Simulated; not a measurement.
Molecule: C₃H₈BO (charge 0, doublet). It need not be the lowest isomer of its formula. 
Geometry from a B3LYP-D3(BJ)/def2-TZVP optimisation:
```
B
O 1 1.3709
C 2 1.4183 1 122.54
H 3 1.0889 2 107.70 1 -180.00
H 3 1.0929 4 108.98 2 120.80
H 3 1.0929 4 108.98 5 118.40
C 1 1.5351 2 114.97 3 -180.00
H 7 1.0844 1 123.05 2 -180.00
H 7 1.0852 8 114.88 1 -180.00
C 1 1.5787 2 121.66 3 0.00
H 10 1.0902 1 112.72 2 -180.00
H 10 1.0955 11 107.61 1 123.21
H 10 1.0955 11 107.61 12 113.58
```
Charge 0, spin multiplicity 2.


Quantity: enthalpy of formation at 298 K (from the atomisation energy, B3LYP-D3(BJ)/def2-TZVP harmonic zero-point and thermal terms from the program, and the atoms' enthalpies of formation in the G2/97 table, which holds older values for B and Si; no spin-orbit terms, and no core term in the frozen-core levels), in eV. Correlated levels leave the core frozen unless marked. Open shells are spin-unrestricted. Spin-orbit coupling is left out. No relativistic terms. The coupled-cluster limit lacks core correlation, which all-electron functionals hold. CBS(X,Y): correlation extrapolated as X^-3; Hartree-Fock from the larger set.

```
level                          program  enthalpy of formation at 298 K (eV)
----------------------  --------------  -----------------------------------
HF/6-31G*                      unnamed                                10.68
HF/cc-pVTZ                     unnamed                                10.65
SVWN5/def2-TZVPD               unnamed                                -9.21
BLYP-D3(BJ)/def2-TZVPD  unnamed + dftd3                                -1.92
```

**Question.** Estimate the value at CCSD(T)/CBS(cc-pVTZ,cc-pVQZ) as computed with an electronic-structure code.

**Answer.** -1.84 eV, so BLYP-D3(BJ)/def2-TZVPD differs from it by -0.08 eV.
